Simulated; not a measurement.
Geometry optimisation, RKS PBE0/STO-3G.

Input file:

```yaml
crystal:
  periodic: [false, false, false]
  atoms:
    - { symbol: C, position_ang: [-0.2474, 1.0311, 0.4193] }
    - { symbol: "N", position_ang: [-0.4748, -0.1955, 0.5435] }
    - { symbol: C, position_ang: [0.1763, -1.0106, -0.3376] }
    - { symbol: S, position_ang: [0.182, -2.6755, -0.3036] }
    - { symbol: H, position_ang: [0.3612, 1.5242, -0.3731] }
    - { symbol: H, position_ang: [-0.8213, 1.7876, 1.0803] }
    - { symbol: H, position_ang: [0.8852, -0.5293, -1.0745] }
basis:
  gaussian: { orbitals: STO-3G }
hamiltonian:
  xc: pbe0
relax:
  f_tol: 0.02
  max_steps: 50
output:
  orbitals: {}
```

Launched with:

```bash
$ dft run input.yaml --threads 1 --pin off --max-ram 2048MiB --backend cpu --events-out ev --progress --plain --runs-dir out
```

Q: Where does it end, and by what steps?

A: The forces met the threshold. Limits of this set-up: minimal basis. After 8 steps the energy has fallen by 0.532 eV; C3 moved furthest, 0.08 Å.

```csv
step,energy less start (eV),largest force component (eV/Å),accepted
0,0.0000,6.552,yes
1,-0.1795,3.144,yes
2,-0.4994,0.435,yes
3,-0.5007,0.378,yes
4,-0.5100,0.711,yes
5,-0.5308,0.129,yes
6,-0.5284,0.413,no
7,-0.5320,0.037,yes
8,-0.5322,0.009,yes
```

```xyz
7
Properties=species:S:1:pos:R:3
C -0.290 1.066 0.405
N -0.519 -0.212 0.594
C 0.244 -1.058 -0.348
S 0.187 -2.663 -0.307
H 0.391 1.480 -0.364
H -0.804 1.797 1.051
H 0.852 -0.478 -1.077
```

The run took 7.1 s on 1 CPU thread of a shared host.
